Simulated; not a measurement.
The same path of CH3O + FH (7 atoms, charge 0, multiplicity 2) was run twice with different band settings. Lost on the way: H1–F2, C4–H5. Made: H1–O3, F2–H5.

Method: UKS PBE-D4/def2-SVP.

Relaxed end points:

```xyz
7
Properties=species:S:1:pos:R:3
H -0.527 -1.434 -0.242
F 0.139 -2.111 -0.117
O -1.064 0.154 -0.314
C 0.097 0.754 0.036
H 0.225 0.596 1.150
H 0.143 1.851 -0.161
H 0.987 0.191 -0.353
```

```xyz
7
Properties=species:S:1:pos:R:3
H -0.833 -0.827 -0.499
F 0.366 -1.675 0.839
O -1.047 0.132 -0.559
C 0.075 0.799 -0.186
H 0.449 -0.739 1.021
H -0.067 1.885 -0.077
H 1.057 0.424 -0.538
```

Common settings: spring 5.0 eV/Å²; optimiser quadratic models (default); start path through a guess of the saddle point; force threshold 0.05 eV/Å; iteration limit 60; end points relaxed.

| run | movable images | climbing image |
| --- | --- | --- |
| 1 | 9 | yes |
| 2 | 4 | no |

Q: What does each run give, and how far can it be trusted?

A: Run 1: converged after 12 iterations, highest image 0.594 eV above the first end. A vibrational analysis at the climbing image gives one clearly imaginary mode, 1206i cm⁻¹: a first-order saddle point.
Run 2: converged after 11 iterations, highest image 0.445 eV above the first end. No image climbed, so the highest image needn't sit at the top of the path.

Wall time of the runs: PBE-D4/def2-SVP relaxation (2 runs, 7 atoms), 5.4 to 6.9 s each; PBE-D4/def2-SVP vibrational analysis, 15 s; PBE-D4/def2-SVP path search (2 runs, 7 atoms), 35 to 81 s each. They ran on 2 threads of AMD EPYC 9R14 (Zen 4). The times give a sense of scale, and aren't a controlled comparison. The hosts were shared, and the program was a development build.
